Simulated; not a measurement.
Geometry (Å), basis def2-TZVP:
```xyz
6

N     -0.67916    -0.06095     0.08943
C      0.65356     0.05013    -0.06898
O      1.41988    -0.87430    -0.10374
H     -1.08058    -0.98085     0.18046
H     -1.28924     0.73582     0.10426
H      0.97426     1.10473    -0.16343
```

Output of a run of the program:

```
WARN dft: RAYON_NUM_THREADS=1 ignored (pool sized by the plan → 1); use --threads N
Functional definition: B3LYP
integrals: 0.02 GiB planned
618 factors; their error is unknown
mean field: 0.28 GiB planned
mean field evaluation 1: about -4618.0363 eV, gradient 6.4e1 eV
mean field evaluation 2: about -4606.5523 eV, gradient 9.9e1 eV
mean field evaluation 4: about -4625.0856 eV, gradient 6.6e0 eV
mean field evaluation 8: about -4625.1653 eV, gradient 3.4e-1 eV
mean field -4625.16540934 eV, -169.9716937434 hartree, gradient 3.6e-5 eV, S^2 0.000000; 0 other end points of the search recorded, 0 dependent functions left out
the calculation of the forces begins
reference -4625.16560542 eV, -169.9717009492 hartree; 12, 12 occupied and 99, 99 virtual orbitals, 618 factors
relax step   1: F+E_penalty+E_count = -4625.28266768 eV  Δ(F+E_penalty+E_count) = +0.000e0 eV  max|allowed force component| = 6.354e-1 eV/Å  Δτ_max = 0.0000 Å  (26 SCF iters, accepted)
these checks for a lower state are left out or cut short: starts, cluster_reference, orbital_swaps, neighbouring_geometries, increment
integrals: 0.02 GiB planned
618 factors; their error is unknown
mean field: 0.28 GiB planned
mean field evaluation 16: about -4625.1672 eV, gradient 9.5e-1 eV
mean field -4625.17115403 eV, -169.9719048570 hartree, gradient 1.9e-5 eV, S^2 0.000000; 0 other end points of the search recorded, 0 dependent functions left out
the calculation of the forces begins
reference -4625.17135051 eV, -169.9719120774 hartree; 12, 12 occupied and 99, 99 virtual orbitals, 618 factors
relax step   2: F+E_penalty+E_count = -4625.28826995 eV  Δ(F+E_penalty+E_count) = -5.602e-3 eV  max|allowed force component| = 1.830e-1 eV/Å  Δτ_max = 0.0083 Å  (32 SCF iters, accepted)
these checks for a lower state are left out or cut short: starts, cluster_reference, orbital_swaps, neighbouring_geometries, increment
integrals: 0.02 GiB planned
618 factors; their error is unknown
mean field: 0.28 GiB planned
mean field -4625.17172917 eV, -169.9719259931 hartree, gradient 1.9e-5 eV, S^2 0.000000; 0 other end points of the search recorded, 0 dependent functions left out
the calculation of the forces begins
reference -4625.17192580 eV, -169.9719332189 hartree; 12, 12 occupied and 99, 99 virtual orbitals, 618 factors
relax step   3: F+E_penalty+E_count = -4625.28879038 eV  Δ(F+E_penalty+E_count) = -5.204e-4 eV  max|allowed force component| = 8.824e-2 eV/Å  Δτ_max = 0.0051 Å  (32 SCF iters, accepted)
these checks for a lower state are left out or cut short: starts, cluster_reference, orbital_swaps, neighbouring_geometries, increment
integrals: 0.02 GiB planned
618 factors; their error is unknown
mean field: 0.28 GiB planned
mean field evaluation 32: about -4625.1718 eV, gradient 3.3e-1 eV
mean field -4625.17191095 eV, -169.9719326735 hartree, gradient 1.9e-5 eV, S^2 0.000000; 0 other end points of the search recorded, 0 dependent functions left out
the calculation of the forces begins
reference -4625.17210764 eV, -169.9719399016 hartree; 12, 12 occupied and 99, 99 virtual orbitals, 618 factors
relax step   4: F+E_penalty+E_count = -4625.28895186 eV  Δ(F+E_penalty+E_count) = -1.615e-4 eV  max|allowed force component| = 8.129e-2 eV/Å  Δτ_max = 0.0066 Å  (32 SCF iters, accepted)
these checks for a lower state are left out or cut short: starts, cluster_reference, orbital_swaps, neighbouring_geometries, increment
integrals: 0.02 GiB planned
618 factors; their error is unknown
mean field: 0.28 GiB planned
mean field -4625.17185247 eV, -169.9719305240 hartree, gradient 1.9e-5 eV, S^2 0.000000; 0 other end points of the search recorded, 0 dependent functions left out
the calculation of the forces begins
reference -4625.17204919 eV, -169.9719377535 hartree; 12, 12 occupied and 99, 99 virtual orbitals, 618 factors
relax step   5: F+E_penalty+E_count = -4625.28890305 eV  Δ(F+E_penalty+E_count) = +4.881e-5 eV  max|allowed force component| = 7.043e-2 eV/Å  Δτ_max = 0.0083 Å  (32 SCF iters, rejected (line search))
these checks for a lower state are left out or cut short: starts, cluster_reference, orbital_swaps, neighbouring_geometries, increment
integrals: 0.02 GiB planned
618 factors; their error is unknown
mean field: 0.28 GiB planned
mean field -4625.17211976 eV, -169.9719403469 hartree, gradient 1.9e-5 eV, S^2 0.000000; 0 other end points of the search recorded, 0 dependent functions left out
the calculation of the forces begins
reference -4625.17231640 eV, -169.9719475733 hartree; 12, 12 occupied and 99, 99 virtual orbitals, 618 factors
relax step   6: F+E_penalty+E_count = -4625.28918859 eV  Δ(F+E_penalty+E_count) = -2.367e-4 eV  max|allowed force component| = 1.417e-3 eV/Å  Δτ_max = 0.0033 Å  (33 SCF iters, accepted)
integrals: 0.02 GiB planned
618 factors; their error is unknown
mean field: 0.28 GiB planned
mean field evaluation 64: about -4625.1696 eV, gradient 6.7e-2 eV
mean field -4625.17211976 eV, -169.9719403469 hartree, gradient 1.9e-5 eV, S^2 0.000000; 1 other end points of the search recorded, 0 dependent functions left out
the calculation of the forces begins
reference -4625.17231640 eV, -169.9719475733 hartree; 12, 12 occupied and 99, 99 virtual orbitals, 618 factors
Total energy: -4625.28938523 eV, -169.9762497735 hartree
Atom 0 at    -0.686838    -0.067242     0.087688 Å, force     0.001417    -0.000280    -0.001271 eV/Å
Atom 1 at     0.655177     0.051994    -0.069256 Å, force     0.000327    -0.000232    -0.000941 eV/Å
Atom 2 at     1.433453    -0.872957    -0.104186 Å, force    -0.001221     0.000704     0.000584 eV/Å
Atom 3 at    -1.093922    -0.983658     0.182284 Å, force    -0.000112     0.000021     0.000547 eV/Å
Atom 4 at    -1.283948     0.740269     0.105672 Å, force     0.000329     0.000131     0.000524 eV/Å
Atom 5 at     0.974793     1.106171    -0.164200 Å, force    -0.000740    -0.000344     0.000557 eV/Å
Dipole moment:    -0.706795     0.424270     0.053241 e Å
```

Q: Write an input that produces this run.

A: Several could match; the one computed here: 
Input:
```yaml
crystal:
  periodic: [false, false, false]
  atoms:
    - {symbol: N, position_ang: [-0.67916133, -0.06094617, 0.08943161]}
    - {symbol: C, position_ang: [0.65355536, 0.05012655, -0.06897922]}
    - {symbol: O, position_ang: [1.41988394, -0.87429636, -0.10374411]}
    - {symbol: H, position_ang: [-1.08058112, -0.98085241, 0.18046211]}
    - {symbol: H, position_ang: [-1.28923691, 0.73582095, 0.10425673]}
    - {symbol: H, position_ang: [0.97425511, 1.10472516, -0.16342510]}
basis:
  gaussian:
    orbitals: def2-TZVP
hamiltonian:
  xc: b3lyp
  dispersion: d3bj
relax: {f_tol: 0.002, max_steps: 150}
```
